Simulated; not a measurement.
## Nudged elastic band run: C$_{2}$H$_{3}$F

The input (input.yaml):

```yaml
crystal:
  periodic: [false, false, false]
  atoms:
    - { symbol: H, position_ang: [-0.079337, -0.995325, 0.64389] }
    - { symbol: C, position_ang: [0.298391, -0.021546, 0.292742] }
    - { symbol: C, position_ang: [-0.314397, 0.500805, -0.950602] }
    - { symbol: F, position_ang: [-1.381761, -0.238041, -1.217404] }
    - { symbol: H, position_ang: [1.39401, -0.008465, 0.184981] }
    - { symbol: H, position_ang: [0.083093, 0.762472, 1.046493] }
basis:
  gaussian: { orbitals: def2-SVPD }
hamiltonian:
  xc: b3lyp
  dispersion: d4
neb:
  order_check: false
  images: 7
  f_tol: 0.03
  max_iterations: 60
  final_atoms:
    - { symbol: H, position_ang: [-0.14290768, -1.44923305, -0.56835587] }
    - { symbol: C, position_ang: [0.43985338, 0.39391023, 0.38820078] }
    - { symbol: C, position_ang: [-0.33911582, -0.4019789, -0.33207389] }
    - { symbol: F, position_ang: [-1.50081216, 0.02509076, -0.86611109] }
    - { symbol: H, position_ang: [1.36870162, -0.0013298, 0.79726202] }
    - { symbol: H, position_ang: [0.17427967, 1.43344077, 0.58117805] }
  initial_path:
    images:
      - { positions_ang: [[-0.079337, -0.995325, 0.64389], [0.298391, -0.021546, 0.292742], [-0.314397, 0.500805, -0.950602], [-1.381761, -0.238041, -1.217404], [1.39401, -0.008465, 0.184981], [0.083093, 0.762472, 1.046493]] }
      - { positions_ang: [[-0.07311305, -0.99518757, 0.52204837], [0.32347975, 0.02911191, 0.29325924], [-0.28585697, 0.31749505, -0.94340459], [-1.41644615, -0.14726841, -1.14778946], [1.41260583, 0.01557068, 0.23763378], [0.0393296, 0.78017834, 1.03835267]] }
      - { positions_ang: [[-0.06688911, -0.99505014, 0.40020674], [0.34856849, 0.07976982, 0.29377647], [-0.25731694, 0.1341851, -0.93620718], [-1.4511313, -0.05649582, -1.07817492], [1.43120166, 0.03960636, 0.29028655], [-0.0044338, 0.79788468, 1.03021234]] }
      - { positions_ang: [[-0.06066516, -0.99491272, 0.2783651], [0.37365724, 0.13042774, 0.29429371], [-0.22877691, -0.04912485, -0.92900977], [-1.48581645, 0.03427677, -1.00856038], [1.44979749, 0.06364203, 0.34293933], [-0.04819721, 0.81559103, 1.02207201]] }
      - { positions_ang: [[-0.05444121, -0.99477529, 0.15652347], [0.39874599, 0.18108565, 0.29481094], [-0.20023688, -0.2324348, -0.92181236], [-1.52050161, 0.12504936, -0.93894585], [1.46839332, 0.08767771, 0.39559211], [-0.09196061, 0.83329737, 1.01393168]] }
      - { positions_ang: [[-0.07655783, -1.10838973, -0.02469636], [0.40902284, 0.23429179, 0.3181584], [-0.23495662, -0.27482082, -0.77437774], [-1.51557925, 0.10005971, -0.92073716], [1.4434704, 0.06542583, 0.49600958], [-0.02540054, 0.98333322, 0.90574328]] }
      - { positions_ang: [[-0.09867445, -1.22200417, -0.2059162], [0.41929968, 0.28749794, 0.34150586], [-0.26967635, -0.31720685, -0.62694312], [-1.51065689, 0.07507006, -0.90252847], [1.41854747, 0.04317396, 0.59642706], [0.04115953, 1.13336907, 0.79755487]] }
      - { positions_ang: [[-0.12079106, -1.33561861, -0.38713604], [0.42957653, 0.34070408, 0.36485332], [-0.30439609, -0.35959288, -0.47950851], [-1.50573452, 0.05008041, -0.88431978], [1.39362454, 0.02092208, 0.69684454], [0.1077196, 1.28340492, 0.68936646]] }
      - { positions_ang: [[-0.14290768, -1.44923305, -0.56835587], [0.43985338, 0.39391023, 0.38820078], [-0.33911582, -0.4019789, -0.33207389], [-1.50081216, 0.02509076, -0.86611109], [1.36870162, -0.0013298, 0.79726202], [0.17427967, 1.43344077, 0.58117805]] }
```

Run as:

```bash
$ dft run input.yaml --threads 2 --pin off --max-ram 3072MiB --backend cpu --events-out ev --progress --plain --runs-dir out
```

Output, in part (warnings, iteration lines):

```
NEB end point (image 0): max|allowed force component| = 2.645e-2 eV/Å (the criterion of neb.relax_end_points is 1.000e-2)
NEB end point (image 8): max|allowed force component| = 2.008e-2 eV/Å (the criterion of neb.relax_end_points is 1.000e-2)
NEB iter   1: max|band force component| = 5.971e0 eV/Å  barrier→ = 1.1033 eV  barrier← = 3.4508 eV  Δτ_max = 0.1697 Å  (248 SCF iters)
NEB iter   2: max|band force component| = 2.548e0 eV/Å  barrier→ = 0.7899 eV  barrier← = 3.1375 eV  Δτ_max = 0.1212 Å  (259 SCF iters)
NEB iter   3: max|band force component| = 9.145e-1 eV/Å  barrier→ = 0.6447 eV  barrier← = 2.9922 eV  Δτ_max = 0.0780 Å  (228 SCF iters)
NEB iter   4: max|band force component| = 7.598e-1 eV/Å  barrier→ = 0.6173 eV  barrier← = 2.9648 eV  CI = image 4  Δτ_max = 0.1399 Å  (227 SCF iters)
NEB iter   5: max|band force component| = 7.481e-1 eV/Å  barrier→ = 0.6803 eV  barrier← = 3.0278 eV  CI = image 4  Δτ_max = 0.0699 Å  (221 SCF iters)
NEB iter   6: max|band force component| = 1.509e-1 eV/Å  barrier→ = 0.6864 eV  barrier← = 3.0340 eV  CI = image 4  Δτ_max = 0.0164 Å  (220 SCF iters)
NEB iter   7: max|band force component| = 4.772e-2 eV/Å  barrier→ = 0.6846 eV  barrier← = 3.0321 eV  CI = image 4  Δτ_max = 0.0781 Å  (228 SCF iters)
NEB iter   8: max|band force component| = 1.161e-1 eV/Å  barrier→ = 0.6844 eV  barrier← = 3.0319 eV  CI = image 4  Δτ_max = 0.0394 Å  (230 SCF iters)
NEB iter   9: max|band force component| = 1.357e-1 eV/Å  barrier→ = 0.6843 eV  barrier← = 3.0318 eV  CI = image 4  Δτ_max = 0.0238 Å  (231 SCF iters)
NEB iter  10: max|band force component| = 2.068e-1 eV/Å  barrier→ = 0.6843 eV  barrier← = 3.0318 eV  CI = image 4  Δτ_max = 0.0785 Å  (182 SCF iters)
NEB iter  11: max|band force component| = 4.175e-1 eV/Å  barrier→ = 0.6843 eV  barrier← = 3.0318 eV  CI = image 4  Δτ_max = 0.0779 Å  (182 SCF iters)
NEB iter  12: max|band force component| = 4.851e-1 eV/Å  barrier→ = 0.6843 eV  barrier← = 3.0318 eV  CI = image 4  Δτ_max = 0.0480 Å  (177 SCF iters)
NEB iter  13: max|band force component| = 4.053e-1 eV/Å  barrier→ = 0.6843 eV  barrier← = 3.0318 eV  CI = image 4  Δτ_max = 0.0041 Å  (160 SCF iters)
NEB iter  14: max|band force component| = 4.047e-1 eV/Å  barrier→ = 0.6843 eV  barrier← = 3.0318 eV  CI = image 4  Δτ_max = 0.0014 Å  (161 SCF iters)
NEB iter  15: max|band force component| = 4.011e-1 eV/Å  barrier→ = 0.6843 eV  barrier← = 3.0318 eV  CI = image 4  Δτ_max = 0.1566 Å  (138 SCF iters)
NEB iter  16: max|band force component| = 3.651e-1 eV/Å  barrier→ = 0.6843 eV  barrier← = 3.0318 eV  CI = image 4  Δτ_max = 0.0779 Å  (171 SCF iters)
NEB iter  17: max|band force component| = 3.742e-1 eV/Å  barrier→ = 0.6843 eV  barrier← = 3.0318 eV  CI = image 4  Δτ_max = 0.0773 Å  (167 SCF iters)
NEB iter  18: max|band force component| = 4.367e-1 eV/Å  barrier→ = 0.6843 eV  barrier← = 3.0318 eV  CI = image 4  Δτ_max = 0.0080 Å  (169 SCF iters)
NEB iter  19: max|band force component| = 4.224e-1 eV/Å  barrier→ = 0.6843 eV  barrier← = 3.0318 eV  CI = image 4  Δτ_max = 0.0023 Å  (163 SCF iters)
NEB iter  20: max|band force component| = 4.055e-1 eV/Å  barrier→ = 0.6843 eV  barrier← = 3.0318 eV  CI = image 4  Δτ_max = 0.0002 Å  (147 SCF iters)
NEB iter  21: max|band force component| = 4.012e-1 eV/Å  barrier→ = 0.6843 eV  barrier← = 3.0318 eV  CI = image 4  Δτ_max = 0.1560 Å  (125 SCF iters)
NEB iter  22: max|band force component| = 3.928e-1 eV/Å  barrier→ = 0.6843 eV  barrier← = 3.0318 eV  CI = image 4  Δτ_max = 0.1550 Å  (168 SCF iters)
NEB iter  23: max|band force component| = 3.968e-1 eV/Å  barrier→ = 0.6843 eV  barrier← = 3.0318 eV  CI = image 4  Δτ_max = 0.0026 Å  (168 SCF iters)
NEB iter  24: max|band force component| = 3.983e-1 eV/Å  barrier→ = 0.6843 eV  barrier← = 3.0318 eV  CI = image 4  Δτ_max = 0.0905 Å  (150 SCF iters)
NEB iter  25: max|band force component| = 2.617e-1 eV/Å  barrier→ = 0.6843 eV  barrier← = 3.0318 eV  CI = image 4  Δτ_max = 0.0914 Å  (165 SCF iters)
NEB iter  26: max|band force component| = 3.985e-1 eV/Å  barrier→ = 0.6843 eV  barrier← = 3.0318 eV  CI = image 4  Δτ_max = 0.0014 Å  (169 SCF iters)
NEB iter  27: max|band force component| = 3.998e-1 eV/Å  barrier→ = 0.6843 eV  barrier← = 3.0318 eV  CI = image 4  Δτ_max = 0.1370 Å  (135 SCF iters)
NEB iter  28: max|band force component| = 3.869e-1 eV/Å  barrier→ = 0.6843 eV  barrier← = 3.0318 eV  CI = image 4  Δτ_max = 0.1359 Å  (172 SCF iters)
NEB iter  29: max|band force component| = 3.962e-1 eV/Å  barrier→ = 0.6843 eV  barrier← = 3.0318 eV  CI = image 4  Δτ_max = 0.0038 Å  (170 SCF iters)
NEB iter  30: max|band force component| = 3.988e-1 eV/Å  barrier→ = 0.6843 eV  barrier← = 3.0318 eV  CI = image 4  Δτ_max = 0.1944 Å  (151 SCF iters)
NEB iter  31: max|band force component| = 2.855e-1 eV/Å  barrier→ = 0.6843 eV  barrier← = 3.0318 eV  CI = image 4  Δτ_max = 0.1896 Å  (170 SCF iters)
NEB iter  32: max|band force component| = 3.888e-1 eV/Å  barrier→ = 0.6843 eV  barrier← = 3.0318 eV  CI = image 4  Δτ_max = 0.0065 Å  (169 SCF iters)
NEB iter  33: max|band force component| = 3.985e-1 eV/Å  barrier→ = 0.6843 eV  barrier← = 3.0318 eV  CI = image 4  Δτ_max = 0.1688 Å  (155 SCF iters)
NEB iter  34: max|band force component| = 2.353e-1 eV/Å  barrier→ = 0.6843 eV  barrier← = 3.0318 eV  CI = image 4  Δτ_max = 0.1732 Å  (170 SCF iters)
NEB iter  35: max|band force component| = 3.933e-1 eV/Å  barrier→ = 0.6843 eV  barrier← = 3.0318 eV  CI = image 4  Δτ_max = 0.0056 Å  (169 SCF iters)
NEB iter  36: max|band force component| = 3.983e-1 eV/Å  barrier→ = 0.6843 eV  barrier← = 3.0318 eV  CI = image 4  Δτ_max = 0.0825 Å  (153 SCF iters)
NEB iter  37: max|band force component| = 2.739e-1 eV/Å  barrier→ = 0.6843 eV  barrier← = 3.0318 eV  CI = image 4  Δτ_max = 0.0809 Å  (176 SCF iters)
NEB iter  38: max|band force component| = 3.985e-1 eV/Å  barrier→ = 0.6843 eV  barrier← = 3.0318 eV  CI = image 4  Δτ_max = 0.1340 Å  (171 SCF iters)
NEB iter  39: max|band force component| = 3.451e-1 eV/Å  barrier→ = 0.6843 eV  barrier← = 3.0318 eV  CI = image 4  Δτ_max = 0.1343 Å  (168 SCF iters)
NEB iter  40: max|band force component| = 3.960e-1 eV/Å  barrier→ = 0.6843 eV  barrier← = 3.0318 eV  CI = image 4  Δτ_max = 0.0021 Å  (174 SCF iters)
NEB iter  41: max|band force component| = 3.993e-1 eV/Å  barrier→ = 0.6843 eV  barrier← = 3.0318 eV  CI = image 4  Δτ_max = 0.1975 Å  (145 SCF iters)
NEB iter  42: max|band force component| = 3.196e-1 eV/Å  barrier→ = 0.6843 eV  barrier← = 3.0318 eV  CI = image 4  Δτ_max = 0.1946 Å  (170 SCF iters)
NEB iter  43: max|band force component| = 3.904e-1 eV/Å  barrier→ = 0.6843 eV  barrier← = 3.0318 eV  CI = image 4  Δτ_max = 0.0066 Å  (166 SCF iters)
NEB iter  44: max|band force component| = 4.001e-1 eV/Å  barrier→ = 0.6843 eV  barrier← = 3.0318 eV  CI = image 4  Δτ_max = 0.1916 Å  (153 SCF iters)
NEB iter  45: max|band force component| = 3.702e-1 eV/Å  barrier→ = 0.6843 eV  barrier← = 3.0318 eV  CI = image 4  Δτ_max = 0.1951 Å  (171 SCF iters)
NEB iter  46: max|band force component| = 3.918e-1 eV/Å  barrier→ = 0.6843 eV  barrier← = 3.0318 eV  CI = image 4  Δτ_max = 0.0051 Å  (168 SCF iters)
NEB iter  47: max|band force component| = 3.990e-1 eV/Å  barrier→ = 0.6843 eV  barrier← = 3.0318 eV  CI = image 4  Δτ_max = 0.1665 Å  (150 SCF iters)
NEB iter  48: max|band force component| = 3.321e-1 eV/Å  barrier→ = 0.6843 eV  barrier← = 3.0318 eV  CI = image 4  Δτ_max = 0.1614 Å  (164 SCF iters)
NEB iter  49: max|band force component| = 3.933e-1 eV/Å  barrier→ = 0.6843 eV  barrier← = 3.0318 eV  CI = image 4  Δτ_max = 0.0040 Å  (172 SCF iters)
NEB iter  50: max|band force component| = 3.996e-1 eV/Å  barrier→ = 0.6843 eV  barrier← = 3.0318 eV  CI = image 4  Δτ_max = 0.1971 Å  (156 SCF iters)
NEB iter  51: max|band force component| = 3.421e-1 eV/Å  barrier→ = 0.6843 eV  barrier← = 3.0318 eV  CI = image 4  Δτ_max = 0.1928 Å  (171 SCF iters)
NEB iter  52: max|band force component| = 3.896e-1 eV/Å  barrier→ = 0.6843 eV  barrier← = 3.0318 eV  CI = image 4  Δτ_max = 0.0063 Å  (164 SCF iters)
NEB iter  53: max|band force component| = 3.976e-1 eV/Å  barrier→ = 0.6843 eV  barrier← = 3.0318 eV  CI = image 4  Δτ_max = 0.1693 Å  (150 SCF iters)
NEB iter  54: max|band force component| = 2.398e-1 eV/Å  barrier→ = 0.6843 eV  barrier← = 3.0318 eV  CI = image 4  Δτ_max = 0.1685 Å  (170 SCF iters)
NEB iter  55: max|band force component| = 3.929e-1 eV/Å  barrier→ = 0.6843 eV  barrier← = 3.0318 eV  CI = image 4  Δτ_max = 0.0040 Å  (170 SCF iters)
NEB iter  56: max|band force component| = 3.986e-1 eV/Å  barrier→ = 0.6843 eV  barrier← = 3.0318 eV  CI = image 4  Δτ_max = 0.1640 Å  (144 SCF iters)
NEB iter  57: max|band force component| = 2.485e-1 eV/Å  barrier→ = 0.6843 eV  barrier← = 3.0318 eV  CI = image 4  Δτ_max = 0.1704 Å  (165 SCF iters)
NEB iter  58: max|band force component| = 3.928e-1 eV/Å  barrier→ = 0.6843 eV  barrier← = 3.0318 eV  CI = image 4  Δτ_max = 0.0070 Å  (163 SCF iters)
NEB iter  59: max|band force component| = 3.985e-1 eV/Å  barrier→ = 0.6843 eV  barrier← = 3.0318 eV  CI = image 4  Δτ_max = 0.0878 Å  (164 SCF iters)
NEB iter  60: max|band force component| = 2.649e-1 eV/Å  barrier→ = 0.6843 eV  barrier← = 3.0318 eV  CI = image 4  Δτ_max = 0.0845 Å  (176 SCF iters)
Error: NEB band did not converge after 60 iterations: max|band force component| = 2.65e-1 eV/Å (threshold 3.0e-2); raise `neb.max_iterations` in a new run, which can start from the last band evaluated (`neb.initial_path`, with `crystal.atoms` and `neb.final_atoms` set to its first and last images), …
```

The run ended unconverged. The band didn't meet its force threshold, so its energies are provisional: the largest band force was still 0.26 eV/Å, and over the last iterations the top stayed at 0.68 eV. The orbitals stay closed-shell, which can raise the energy where a bond breaks towards radicals; this wasn't checked here.

Final band (atoms are numbered from 1 in the order of the input):

```csv
image,path coordinate (Å),energy (eV),H1–C2 (Å),H1–C3 (Å)
0,0.00,0.00,1.10,2.20
1,0.72,0.02,1.11,2.08
2,1.40,0.01,1.10,2.11
3,1.98,0.03,1.12,1.92
4,2.60,0.68,1.35,1.30
5,2.94,-0.03,1.65,1.14
6,3.29,-1.25,1.90,1.08
7,3.63,-2.09,2.07,1.08
8,3.98,-2.35,2.16,1.09
```

Time of the run: 4.7 min on 2 threads of Arm Neoverse V2 (shared host), peak memory 0.14 GiB.
